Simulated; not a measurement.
**Molecular dynamics of BClFH3**

input.yaml

```yaml
crystal:
  periodic: [false, false, false]
  atoms:
    - { symbol: B, position_ang: [0.010596, -0.178664, 0.031421] }
    - { symbol: F, position_ang: [0.004757, 0.142858, 1.538504] }
    - { symbol: H, position_ang: [1.056033, 0.101675, -0.460794] }
    - { symbol: H, position_ang: [-1.053812, 0.033407, -0.454274] }
    - { symbol: Cl, position_ang: [0.07623, -2.156918, 0.538928] }
    - { symbol: H, position_ang: [0.043496, -1.057057, 1.617816] }
basis:
  gaussian: { orbitals: "6-31G*" }
hamiltonian:
  xc: r2scan
md:
  timestep: 0.5
  n_steps: 200
  ensemble: nve
  temperature: 300.0
  initial_velocities: maxwell_boltzmann
  seed: 5561
```

Run as:

```bash
$ dft run input.yaml --threads 1 --pin off --max-ram 2048MiB --backend cpu --events-out ev --progress --plain --runs-dir out
```

It starts at the highest image of a converged band, a first-order saddle point between two minima.

Output, in part (one step line in 4, the closing report, with atoms numbered from 0):

```
md step     0: t =     0.00 fs  T =   300.0 K  F+E_penalty+E_count = -15961.49998537 eV  E_kin = 0.155112 eV  conserved = -15961.34487337 eV  (24 SCF iters)
md step     4: t =     2.00 fs  T =   243.8 K  F+E_penalty+E_count = -15961.47072506 eV  E_kin = 0.126068 eV  conserved = -15961.34465668 eV  (29 SCF iters)
md step     8: t =     4.00 fs  T =   152.7 K  F+E_penalty+E_count = -15961.42342561 eV  E_kin = 0.078942 eV  conserved = -15961.34448375 eV  (29 SCF iters)
md step    12: t =     6.00 fs  T =   101.0 K  F+E_penalty+E_count = -15961.39684103 eV  E_kin = 0.052245 eV  conserved = -15961.34459556 eV  (30 SCF iters)
md step    16: t =     8.00 fs  T =    61.0 K  F+E_penalty+E_count = -15961.37602384 eV  E_kin = 0.031540 eV  conserved = -15961.34448399 eV  (26 SCF iters)
md step    20: t =    10.00 fs  T =    77.3 K  F+E_penalty+E_count = -15961.38438795 eV  E_kin = 0.039972 eV  conserved = -15961.34441562 eV  (29 SCF iters)
md step    24: t =    12.00 fs  T =   165.1 K  F+E_penalty+E_count = -15961.43008308 eV  E_kin = 0.085388 eV  conserved = -15961.34469527 eV  (30 SCF iters)
md step    28: t =    14.00 fs  T =   220.9 K  F+E_penalty+E_count = -15961.45884727 eV  E_kin = 0.114195 eV  conserved = -15961.34465203 eV  (29 SCF iters)
md step    32: t =    16.00 fs  T =   247.7 K  F+E_penalty+E_count = -15961.47270336 eV  E_kin = 0.128053 eV  conserved = -15961.34465019 eV  (28 SCF iters)
md step    36: t =    18.00 fs  T =   256.0 K  F+E_penalty+E_count = -15961.47713523 eV  E_kin = 0.132370 eV  conserved = -15961.34476520 eV  (28 SCF iters)
md step    40: t =    20.00 fs  T =   246.8 K  F+E_penalty+E_count = -15961.47201537 eV  E_kin = 0.127631 eV  conserved = -15961.34438422 eV  (28 SCF iters)
md step    44: t =    22.00 fs  T =   359.6 K  F+E_penalty+E_count = -15961.53054150 eV  E_kin = 0.185947 eV  conserved = -15961.34459405 eV  (27 SCF iters)
md step    48: t =    24.00 fs  T =   513.4 K  F+E_penalty+E_count = -15961.61045648 eV  E_kin = 0.265467 eV  conserved = -15961.34498901 eV  (28 SCF iters)
md step    52: t =    26.00 fs  T =   564.9 K  F+E_penalty+E_count = -15961.63662757 eV  E_kin = 0.292080 eV  conserved = -15961.34454792 eV  (28 SCF iters)
md step    56: t =    28.00 fs  T =   681.7 K  F+E_penalty+E_count = -15961.69689656 eV  E_kin = 0.352476 eV  conserved = -15961.34442058 eV  (29 SCF iters)
md step    60: t =    30.00 fs  T =   900.8 K  F+E_penalty+E_count = -15961.81102853 eV  E_kin = 0.465728 eV  conserved = -15961.34530023 eV  (28 SCF iters)
md step    64: t =    32.00 fs  T =   951.0 K  F+E_penalty+E_count = -15961.83632464 eV  E_kin = 0.491689 eV  conserved = -15961.34463589 eV  (28 SCF iters)
md step    68: t =    34.00 fs  T =  1042.9 K  F+E_penalty+E_count = -15961.88415237 eV  E_kin = 0.539225 eV  conserved = -15961.34492721 eV  (27 SCF iters)
md step    72: t =    36.00 fs  T =  1112.9 K  F+E_penalty+E_count = -15961.92062065 eV  E_kin = 0.575415 eV  conserved = -15961.34520576 eV  (28 SCF iters)
md step    76: t =    38.00 fs  T =  1056.7 K  F+E_penalty+E_count = -15961.89080341 eV  E_kin = 0.546338 eV  conserved = -15961.34446574 eV  (28 SCF iters)
md step    80: t =    40.00 fs  T =  1150.0 K  F+E_penalty+E_count = -15961.93932394 eV  E_kin = 0.594588 eV  conserved = -15961.34473575 eV  (28 SCF iters)
md step    84: t =    42.00 fs  T =  1276.8 K  F+E_penalty+E_count = -15962.00552892 eV  E_kin = 0.660141 eV  conserved = -15961.34538766 eV  (27 SCF iters)
md step    88: t =    44.00 fs  T =  1247.7 K  F+E_penalty+E_count = -15961.98939999 eV  E_kin = 0.645126 eV  conserved = -15961.34427404 eV  (27 SCF iters)
md step    92: t =    46.00 fs  T =  1363.5 K  F+E_penalty+E_count = -15962.05018751 eV  E_kin = 0.704959 eV  conserved = -15961.34522877 eV  (27 SCF iters)
md step    96: t =    48.00 fs  T =  1382.4 K  F+E_penalty+E_count = -15962.05958519 eV  E_kin = 0.714736 eV  conserved = -15961.34484892 eV  (29 SCF iters)
md step   100: t =    50.00 fs  T =  1376.9 K  F+E_penalty+E_count = -15962.05637389 eV  E_kin = 0.711905 eV  conserved = -15961.34446926 eV  (28 SCF iters)
md step   104: t =    52.00 fs  T =  1491.7 K  F+E_penalty+E_count = -15962.11644656 eV  E_kin = 0.771268 eV  conserved = -15961.34517866 eV  (30 SCF iters)
md step   108: t =    54.00 fs  T =  1463.2 K  F+E_penalty+E_count = -15962.10160550 eV  E_kin = 0.756548 eV  conserved = -15961.34505772 eV  (28 SCF iters)
md step   112: t =    56.00 fs  T =  1403.6 K  F+E_penalty+E_count = -15962.06997070 eV  E_kin = 0.725741 eV  conserved = -15961.34422946 eV  (28 SCF iters)
md step   116: t =    58.00 fs  T =  1530.8 K  F+E_penalty+E_count = -15962.13700191 eV  E_kin = 0.791477 eV  conserved = -15961.34552526 eV  (29 SCF iters)
md step   120: t =    60.00 fs  T =  1459.4 K  F+E_penalty+E_count = -15962.09907804 eV  E_kin = 0.754585 eV  conserved = -15961.34449325 eV  (29 SCF iters)
md step   124: t =    62.00 fs  T =  1495.7 K  F+E_penalty+E_count = -15962.11779856 eV  E_kin = 0.773326 eV  conserved = -15961.34447245 eV  (29 SCF iters)
md step   128: t =    64.00 fs  T =  1651.4 K  F+E_penalty+E_count = -15962.19943484 eV  E_kin = 0.853849 eV  conserved = -15961.34558613 eV  (24 SCF iters)
md step   132: t =    66.00 fs  T =  1550.3 K  F+E_penalty+E_count = -15962.14620522 eV  E_kin = 0.801590 eV  conserved = -15961.34461570 eV  (28 SCF iters)
md step   136: t =    68.00 fs  T =  1533.4 K  F+E_penalty+E_count = -15962.13754044 eV  E_kin = 0.792830 eV  conserved = -15961.34471037 eV  (28 SCF iters)
md step   140: t =    70.00 fs  T =  1591.8 K  F+E_penalty+E_count = -15962.16837301 eV  E_kin = 0.823019 eV  conserved = -15961.34535432 eV  (29 SCF iters)
md step   144: t =    72.00 fs  T =  1472.7 K  F+E_penalty+E_count = -15962.10582560 eV  E_kin = 0.761429 eV  conserved = -15961.34439659 eV  (29 SCF iters)
md step   148: t =    74.00 fs  T =  1512.7 K  F+E_penalty+E_count = -15962.12669672 eV  E_kin = 0.782145 eV  conserved = -15961.34455222 eV  (29 SCF iters)
md step   152: t =    76.00 fs  T =  1637.3 K  F+E_penalty+E_count = -15962.19214606 eV  E_kin = 0.846564 eV  conserved = -15961.34558240 eV  (29 SCF iters)
md step   156: t =    78.00 fs  T =  1543.5 K  F+E_penalty+E_count = -15962.14245432 eV  E_kin = 0.798058 eV  conserved = -15961.34439617 eV  (28 SCF iters)
md step   160: t =    80.00 fs  T =  1560.0 K  F+E_penalty+E_count = -15962.15179096 eV  E_kin = 0.806603 eV  conserved = -15961.34518791 eV  (28 SCF iters)
md step   164: t =    82.00 fs  T =  1509.5 K  F+E_penalty+E_count = -15962.12526869 eV  E_kin = 0.780464 eV  conserved = -15961.34480425 eV  (29 SCF iters)
md step   168: t =    84.00 fs  T =  1456.9 K  F+E_penalty+E_count = -15962.09772872 eV  E_kin = 0.753269 eV  conserved = -15961.34445962 eV  (29 SCF iters)
md step   172: t =    86.00 fs  T =  1544.9 K  F+E_penalty+E_count = -15962.14376134 eV  E_kin = 0.798793 eV  conserved = -15961.34496882 eV  (29 SCF iters)
md step   176: t =    88.00 fs  T =  1576.9 K  F+E_penalty+E_count = -15962.16039933 eV  E_kin = 0.815313 eV  conserved = -15961.34508592 eV  (28 SCF iters)
md step   180: t =    90.00 fs  T =  1560.1 K  F+E_penalty+E_count = -15962.15132629 eV  E_kin = 0.806646 eV  conserved = -15961.34468043 eV  (24 SCF iters)
md step   184: t =    92.00 fs  T =  1567.6 K  F+E_penalty+E_count = -15962.15593702 eV  E_kin = 0.810507 eV  conserved = -15961.34543021 eV  (28 SCF iters)
md step   188: t =    94.00 fs  T =  1394.2 K  F+E_penalty+E_count = -15962.06517806 eV  E_kin = 0.720866 eV  conserved = -15961.34431187 eV  (28 SCF iters)
md step   192: t =    96.00 fs  T =  1403.3 K  F+E_penalty+E_count = -15962.07005730 eV  E_kin = 0.725550 eV  conserved = -15961.34450733 eV  (29 SCF iters)
md step   196: t =    98.00 fs  T =  1527.8 K  F+E_penalty+E_count = -15962.13540543 eV  E_kin = 0.789956 eV  conserved = -15961.34544986 eV  (29 SCF iters)
md step   200: t =   100.00 fs  T =  1471.3 K  F+E_penalty+E_count = -15962.10502133 eV  E_kin = 0.760735 eV  conserved = -15961.34428584 eV  (24 SCF iters)
Total energy: -15962.10502766 eV, -586.5965402631 hartree
Atom 0 at     0.035060     0.889897     0.252278 Å, force     0.176718    -0.127326     1.203923 eV/Å
Atom 1 at    -0.049021     1.110533     1.552903 Å, force    -0.179168     0.174666     0.530062 eV/Å
Atom 2 at     1.115301     1.055646    -0.152907 Å, force     0.605964     0.096837    -0.895149 eV/Å
Atom 3 at    -0.951587     0.511955    -0.233214 Å, force    -0.607144    -0.183883    -0.837489 eV/Å
Atom 4 at     0.069199    -2.974527     0.458751 Å, force    -1.245013     0.741190    -1.250656 eV/Å
Atom 5 at     0.880492    -3.433224     1.268682 Å, force     1.248643    -0.701485     1.249309 eV/Å
Dipole moment:     0.204384    -0.152448     0.082103 e Å
```

The run went to its last step. The conserved energy stayed within 0.13 meV per atom of its start (net change 0.098 meV per atom), so the integration is sound. The system heated up, since it started high on the potential surface and ran downhill. A run of 0.1 ps of so small a system gives no equilibrium averages. The orbitals stay closed-shell, which can raise the energy where a bond breaks towards radicals; this wasn't checked here.

The step under study would form B1–Cl5, F2–H6 and break B1–F2, Cl5–H6. These pairs go: B1–Cl5 2.04 → 3.87 Å, F2–H6 1.20 → 4.65 Å, B1–F2 1.54 → 1.32 Å, Cl5–H6 1.54 → 1.23 Å. In the last frame they stand as before the step (other bonds may differ from the relaxed reactants and products). It ends as BFH2 + ClH. Pairs count as bonded within 1.25 times the sum of covalent radii (0.12 Å more for H–H).

Last frame:

```xyz
6
Properties=species:S:1:pos:R:3
B 0.035 0.890 0.252
F -0.049 1.111 1.553
H 1.115 1.056 -0.153
H -0.952 0.512 -0.233
Cl 0.069 -2.974 0.459
H 0.880 -3.433 1.269
```

The run took 5.9 min on 1 thread of Arm Neoverse V2 (shared host), peak memory 0.1 GiB.
